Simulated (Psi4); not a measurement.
# S2O (Disulfur monoxide): CAM-B3LYP/cc-pVTZ-DK (sfX2C, sweep point 2), part 2 of 2

Psi4 1.11. Earlier steps stand in the parts before.

## 3. The doublet cation at the same level

job.dat reads:

```
memory 1600 mb

molecule m {
  1 2
  O      0.451630     1.204020     0.493170
  S      0.529120    -0.205510     0.148940
  S     -0.980740    -0.998510    -0.642110
  symmetry c1
}

set {
  basis cc-pVTZ-DK
  reference uks
  puream true
  scf_type pk
  dft_radial_points 99
  dft_spherical_points 590
  maxiter 100
  relativistic x2c
}

E, wfn = energy("cam-b3lyp", return_wfn=True)
```

Run with:

```console
$ psi4 job.dat job.out -n 1
```

job.out:

```text
Psi4 1.11 release

Relativistic analytic gradients are not implemented yet, re-routing to finite differences.

   => Loading Basis Set <=

    Name: CC-PVTZ-DK
    Role: ORBITAL
    Keyword: BASIS

         ---------------------------------------------------------
                                   SCF
                              UKS Reference
                        1 Threads,   1525 MiB Core
         ---------------------------------------------------------

  ==> Geometry <==

    Molecular point group: c1
    Full point group: Cs

    Geometry (in Angstrom), charge = 1, multiplicity = 2:

       Center              X                  Y                   Z               Mass
    ------------   -----------------  -----------------  -----------------  -----------------
         O            0.718174649158     1.488314067106    -0.000000000000    15.994914619570
         S            0.666947105629     0.036195080010     0.000000000000    31.972071174400
         S           -1.026233876028    -0.780765436451     0.000000000000    31.972071174400

  Running in c1 symmetry.

  Rotational constants: A =      1.39751  B =      0.17021  C =      0.15173 [cm^-1]
  Rotational constants: A =  41896.19182  B =   5102.65532  C =   4548.66107 [MHz]
  Nuclear repulsion =  142.341724241183556

  Charge       = 1
  Multiplicity = 2
  Electrons    = 39
  Nalpha       = 20
  Nbeta        = 19

  ==> Algorithm <==

  SCF Algorithm Type is PK.
  DIIS enabled.
  MOM disabled.
  Fractional occupation disabled.
  Guess Type is SAD.
  Energy threshold   = 1.00e-06
  Density threshold  = 1.00e-06
  Integral threshold = 1.00e-12

  ==> Primary Basis <==

  Basis Set: CC-PVTZ-DK
    Blend: CC-PVTZ-DK
    Number of shells: 34
    Number of basis functions: 98
    Number of Cartesian functions: 113
    Spherical Harmonics?: true
    Max angular momentum: 3

  ==> DFT Potential <==

   => LibXC <=

    Version 7.1.2

   => Composite Functional: CAM-B3LYP <=

    CAM-B3LYP Hyb-GGA Exchange-Correlation Functional

    Deriv               =              1
    GGA                 =           TRUE
    Meta                =          FALSE

    Exchange Hybrid     =           TRUE
    MP2 Hybrid          =          FALSE

   => Exchange Functionals <=

    0.3500         Becke 88 [omega = 0.3300]
    0.4600   Short-range recipe for B88 functional - erf [omega = 0.3300]

   => Exact (HF) Exchange <=

    0.4600            HF,LR [omega = 0.3300]
    0.1900               HF

   => Correlation Functionals <=

    0.1900   Vosko, Wilk & Nusair (VWN5)
    0.8100   Lee, Yang & Parr

   => LibXC Density Thresholds  <==

    XC_HYB_GGA_XC_CAM_B3LYP:  1.00E-14

   => Molecular Quadrature <=

    Radial Scheme          =       TREUTLER
    Pruning Scheme         =           NONE
    Nuclear Scheme         =       TREUTLER

    Blocking Scheme        =         OCTREE
    BS radius alpha        =              1
    Pruning alpha          =              1
    Radial Points          =             99
    Spherical Points       =            590
    Total Points           =         162684
    Total Blocks           =           1268
    Max Points             =            256
    Max Functions          =             98
    Weights Tolerance      =       1.00E-15

   => Loading Basis Set <=

    Name: (CC-PVTZ-DK AUX)
    Role: DECON
    Keyword: BASIS_RELATIVISTIC

  ==> Integral Setup <==

  Using in-core PK algorithm.
   Calculation information:
      Number of atoms:                   3
      Number of AO shells:              34
      Number of primitives:            146
      Number of atomic orbitals:       113
      Number of basis functions:        98

      Integral cutoff                 1.00e-12
      Number of threads:                 1

  Performing in-core PK
  Using 35305578 doubles for integral storage.
  We computed 176802 shell quartets total.
  Whereas there are 177310 unique shell quartets.

  Computing range-separated integrals for PK
  We computed 176802 wK shell quartets total.
  Whereas there are 177310 wK unique shell quartets.

  ==> DiskJK: Disk-Based J/K Matrices <==

    J tasked:                  Yes
    K tasked:                  Yes
    wK tasked:                 Yes
    Omega:               3.300E-01
    Memory [MiB]:              729
    Schwarz Cutoff:          1E-12

  Cached 100.0% of DFT collocation blocks in 0.405 [GiB].

 OEINTS: Using relativistic (X2C) overlap, kinetic, and potential integrals.
         ------------------------------------------------------------
         Spin-Free X2C Integrals at the One-Electron Level (SFX2C-1e)
         ------------------------------------------------------------

  ==> X2C Options <==

    Computational Basis: CC-PVTZ-DK
    X2C Basis: (CC-PVTZ-DK AUX)
    The X2C Hamiltonian will be computed in the X2C Basis

    Comparing only 98 out of 160 elements of H_Dirac

    The 1-norm of |H_X2C - H_Dirac| is: 66.470988569616

    WARNING: The X2C and Dirac Hamiltonians have substatially different eigenvalues!
             This is probably caused by the recontraction of the basis set.

  Minimum eigenvalue in the overlap matrix is 2.3799829327E-03.
  Reciprocal condition number of the overlap matrix is 5.7467916500E-04.
    Using symmetric orthogonalization.

  ==> Pre-Iterations <==

  SCF Guess: Superposition of Atomic Densities via on-the-fly atomic UHF (no occupation information).

   -------------------------
    Irrep   Nso     Nmo
   -------------------------
     A         98      98
   -------------------------
    Total      98      98
   -------------------------

  ==> Iterations <==

                        Total Energy        Delta E     RMS |[F,P]|

   @UKS iter SAD:  -873.75273013603282   -8.73753e+02   0.00000e+00
   @UKS iter   1:  -873.31439124729366    4.38339e-01   6.45146e-03 ADIIS/DIIS
   @UKS iter   2:  -872.45903490182900    8.55356e-01   1.57562e-02 ADIIS/DIIS
   @UKS iter   3:  -873.44954667083550   -9.90512e-01   2.19419e-03 ADIIS/DIIS
   @UKS iter   4:  -873.46666145942959   -1.71148e-02   1.39865e-03 ADIIS/DIIS
   @UKS iter   5:  -873.47824603387471   -1.15846e-02   1.86132e-04 ADIIS/DIIS
   @UKS iter   6:  -873.47935811359798   -1.11208e-03   1.19414e-04 ADIIS/DIIS
   @UKS iter   7:  -873.48031736962128   -9.59256e-04   1.09666e-04 ADIIS/DIIS
   @UKS iter   8:  -873.48133914828611   -1.02178e-03   7.90764e-05 DIIS
   @UKS iter   9:  -873.48232169624680   -9.82548e-04   6.59922e-05 DIIS
   @UKS iter  10:  -873.48235980182756   -3.81056e-05   4.89399e-05 DIIS
   @UKS iter  11:  -873.48246072397956   -1.00922e-04   2.32003e-05 DIIS
   @UKS iter  12:  -873.48246490989391   -4.18591e-06   1.32262e-05 DIIS
   @UKS iter  13:  -873.48246882854232   -3.91865e-06   3.91654e-06 DIIS
   @UKS iter  14:  -873.48246978095119   -9.52409e-07   3.34167e-06 DIIS
   @UKS iter  15:  -873.48247120717531   -1.42622e-06   1.95658e-06 DIIS
   @UKS iter  16:  -873.48247164211875   -4.34943e-07   1.69037e-06 DIIS
   @UKS iter  17:  -873.48247170187335   -5.97546e-08   3.25595e-07 DIIS
  Energy and wave function converged.

  ==> Post-Iterations <==

   Electrons on quadrature grid:
      Nalpha   =   19.9999997841 ; deviation = -2.159e-07
      Nbeta    =   18.9999998095 ; deviation = -1.905e-07
      Ntotal   =   38.9999995936 ; deviation = -4.064e-07

   @Spin Contamination Metric:   1.958137948E-02
   @S^2 Expected:                7.500000000E-01
   @S^2 Observed:                7.695813795E-01
   @S   Expected:                5.000000000E-01
   @S   Observed:                5.000000000E-01

    Orbital Energies [Eh]
    ---------------------

    Alpha Occupied:

       1A    -89.674808     2A    -89.602885     3A    -19.539437
       4A     -8.488431     5A     -8.426578     6A     -6.405893
       7A     -6.404903     8A     -6.400370     9A     -6.349906
      10A     -6.339826    11A     -6.337635    12A     -1.447961
      13A     -1.215571    14A     -0.971948    15A     -0.810414
      16A     -0.797719    17A     -0.787081    18A     -0.674677
      19A     -0.652965    20A     -0.639001

    Alpha Virtual:

      21A     -0.362977    22A     -0.216182    23A     -0.182082
      24A     -0.022071    25A      0.013713    26A      0.026873
      27A      0.056936    28A      0.066723    29A      0.079944
      30A      0.083903    31A      0.092542    32A      0.135167
      33A      0.143353    34A      0.161390    35A      0.247660
      36A      0.289617    37A      0.333893    38A      0.368576
      39A      0.412575    40A      0.446843    41A      0.494724
      42A      0.533100    43A      0.645387    44A      0.718925
      45A      1.014077    46A      1.068291    47A      1.075850
      48A      1.137648    49A      1.181792    50A      1.215756
      51A      1.221091    52A      1.265244    53A      1.269461
      54A      1.290320    55A      1.336879    56A      1.345104
      57A      1.370157    58A      1.376986    59A      1.396736
      60A      1.417598    61A      1.428755    62A      1.438704
      63A      1.476326    64A      1.525100    65A      1.588794
      66A      1.612640    67A      1.635162    68A      1.647478
      69A      1.668584    70A      1.702627    71A      1.767631
      72A      1.768264    73A      2.002057    74A      2.141677
      75A      2.184626    76A      2.280227    77A      2.291407
      78A      2.333505    79A      2.399420    80A      2.613151
      81A      3.225063    82A      3.543546    83A      3.612585
      84A      4.219371    85A      4.915527    86A      4.920745
      87A      4.941737    88A      4.993930    89A      5.022930
      90A      5.165039    91A      5.237858    92A      5.399395
      93A      6.043685    94A      6.054934    95A      6.414301
      96A      6.444639    97A      6.685815    98A      8.665142

    Beta Occupied:

       1A    -89.674574     2A    -89.597047     3A    -19.539602
       4A     -8.488078     5A     -8.420433     6A     -6.405750
       7A     -6.404849     8A     -6.399721     9A     -6.336609
      10A     -6.332507    11A     -6.331244    12A     -1.445155
      13A     -1.190434    14A     -0.946002    15A     -0.797376
      16A     -0.789439    17A     -0.779900    18A     -0.643188
      19A     -0.635681

    Beta Virtual:

      20A     -0.428300    21A     -0.361395    22A     -0.202749
      23A     -0.161848    24A     -0.017080    25A      0.017667
      26A      0.038620    27A      0.065236    28A      0.087715
      29A      0.092959    30A      0.096509    31A      0.107798
      32A      0.143349    33A      0.162957    34A      0.187200
      35A      0.259395    36A      0.298026    37A      0.338744
      38A      0.379241    39A      0.417939    40A      0.462264
      41A      0.492814    42A      0.535230    43A      0.653224
      44A      0.727137    45A      1.017682    46A      1.072406
      47A      1.077679    48A      1.148353    49A      1.197755
      50A      1.217968    51A      1.231163    52A      1.290082
      53A      1.297734    54A      1.309597    55A      1.351947
      56A      1.352127    57A      1.384697    58A      1.396018
      59A      1.423541    60A      1.433701    61A      1.441372
      62A      1.455472    63A      1.494133    64A      1.534436
      65A      1.595754    66A      1.614854    67A      1.642501
      68A      1.679137    69A      1.679521    70A      1.718607
      71A      1.777383    72A      1.777843    73A      2.007627
      74A      2.150871    75A      2.183884    76A      2.282724
      77A      2.297196    78A      2.340386    79A      2.413824
      80A      2.620015    81A      3.233352    82A      3.536235
      83A      3.612132    84A      4.228147    85A      4.911562
      86A      4.915455    87A      4.943313    88A      4.993543
      89A      5.022170    90A      5.166368    91A      5.242763
      92A      5.406030    93A      6.036808    94A      6.047885
      95A      6.413806    96A      6.449333    97A      6.691712
      98A      8.664096

    Final Occupation by Irrep:
              A
    DOCC [    19 ]
    SOCC [     1 ]
    NA   [    20 ]
    NB   [    19 ]

  @UKS Final Energy:  -873.48247170187335

   => Energetics <=

    Nuclear Repulsion Energy =            142.3417242411835559
    One-Electron Energy =               -1476.9132773498708957
    Two-Electron Energy =                 506.7582862011248608
    DFT Exchange-Correlation Energy =     -45.6692047943109216
    Empirical Dispersion Energy =           0.0000000000000000
    VV10 Nonlocal Energy =                  0.0000000000000000
    Total Energy =                       -873.4824717018733509

  UHF NO Occupations:
  HONO-2 :   18  A 1.9985297
  HONO-1 :   19  A 1.9931109
  HONO-0 :   20  A 1.0000000
  LUNO+0 :   21  A 0.0068891
  LUNO+1 :   22  A 0.0014703
  LUNO+2 :   23  A 0.0011734
  LUNO+3 :   24  A 0.0001334

Computation Completed

Properties will be evaluated at   0.000000,   0.000000,   0.000000 [a0]

Properties computed using the SCF density matrix

 Multipole Moments:

 ------------------------------------------------------------------------------------
     Multipole            Electronic (a.u.)      Nuclear  (a.u.)        Total (a.u.)
 ------------------------------------------------------------------------------------

 L = 1.  Multiply by 2.5417464519 to convert [e a0] to [Debye]
 Dipole X            :         -0.3584994           -0.0060304           -0.3645297
 Dipole Y            :         -0.9793071           -0.0124971           -0.9918042
 Dipole Z            :          0.0000000            0.0000000            0.0000000
 Magnitude           :                                                    1.0566729

 ------------------------------------------------------------------------------------

	total time  =         41 seconds =       0.68 minutes

    Psi4 run time: 0:00:41.26
```

It took 43 s on 1 thread of Intel Xeon at 2.70GHz, shared host; peak memory 1.1 GiB.

## 4. Results

The summary covers parts 1 to 2.

At CAM-B3LYP/cc-pVTZ-DK (sfX2C, sweep point 2):

```
                                          quantity          value
                         singlet S2O: total energy  -873.86911 Eh
                        singlet S2O: dipole moment         1.57 D
                          singlet S2O: HOMO energy       -9.39 eV
                          singlet S2O: LUMO energy       -2.78 eV
                        singlet S2O: HOMO–LUMO gap        6.61 eV
                      doublet cation: total energy  -873.48247 Eh
doublet cation: HOMO energy (highest over α and β)      -17.30 eV
 doublet cation: LUMO energy (lowest over α and β)      -11.65 eV
                              doublet cation: ⟨S²⟩          0.770
vertical ionisation energy (to the doublet cation)      10.521 eV
```

What this shows: The vertical ionisation energy comes to 10.52 eV (1015 kJ/mol). The negative HOMO energy of the first species, 9.39 eV, lies 1.13 eV below that difference.
